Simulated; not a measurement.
Molecule: C$_{3}$H$_{9}$F$_{3}$Si$_{2}$, charge 0, multiplicity 1. 
Geometry from a B3LYP-D3(BJ)/def2-TZVP optimisation:
```
Si
C 1 1.8770
H 2 1.0915 1 111.36
H 2 1.0915 3 107.99 1 -122.57
H 2 1.0930 3 107.89 4 -116.38
C 1 1.8770 2 111.08 3 -178.20
H 6 1.0915 1 111.36 2 57.63
H 6 1.0915 7 107.99 1 -122.57
H 6 1.0930 7 107.89 8 -116.38
C 1 1.8770 2 111.08 3 57.63
H 10 1.0915 1 111.36 2 -178.20
H 10 1.0915 11 107.99 1 -122.57
H 10 1.0930 11 107.89 12 -116.38
Si 1 2.3392 2 107.81 3 -60.28
F 14 1.5954 1 112.74 2 -60.30
F 14 1.5954 15 106.02 1 123.80
F 14 1.5954 15 106.02 16 112.40
```
Charge 0, spin multiplicity 1.


Property: enthalpy of formation at 298 K (from the atomisation energy, B3LYP-D3(BJ)/def2-TZVP harmonic zero-point and thermal terms from the program, and the atoms' enthalpies of formation in the G2/97 table, which holds older values for B and Si; no spin-orbit terms, and no core term in the frozen-core levels), in kcal/mol. Cores are frozen in the correlated levels unless marked. UHF or UKS for open shells. Spin-orbit coupling is left out. No relativistic terms. The coupled-cluster limit lacks core correlation, which all-electron functionals hold. CBS(X,Y): correlation extrapolated as X^-3; Hartree-Fock from the larger set. [CCSD(T)-MP2]/basis is that difference in the basis named.

```json
[
 {"level": "BLYP-D4/def2-TZVPD", "program": "unnamed code + dftd4", "enthalpy of formation at 298 K (kcal/mol)": "-303.9"},
 {"level": "r2SCAN-D3(BJ)/def2-TZVPD", "program": "unnamed code + dftd3", "enthalpy of formation at 298 K (kcal/mol)": "-320.2"},
 {"level": "PBE0/def2-TZVPD", "program": "unnamed code", "enthalpy of formation at 298 K (kcal/mol)": "-303.0"},
 {"level": "B2GP-PLYP-D3(BJ)/def2-TZVPD", "program": "unnamed code + dftd3", "enthalpy of formation at 298 K (kcal/mol)": "-301.2"},
 {"level": "RI-MP2/CBS(cc-pV(T+d)Z,cc-pV(Q+d)Z)", "program": "unnamed code", "enthalpy of formation at 298 K (kcal/mol)": "-352.2"}
]
```

Task: Estimate the value at RI-MP2/CBS(aug-cc-pV(T+d)Z,aug-cc-pV(Q+d)Z)+[CCSD(T)-MP2]/aug-cc-pV(T+d)Z as computed with an electronic-structure code.

Result: -323.8 kcal/mol, so RI-MP2/CBS(cc-pV(T+d)Z,cc-pV(Q+d)Z) differs from it by -28.4 kcal/mol.
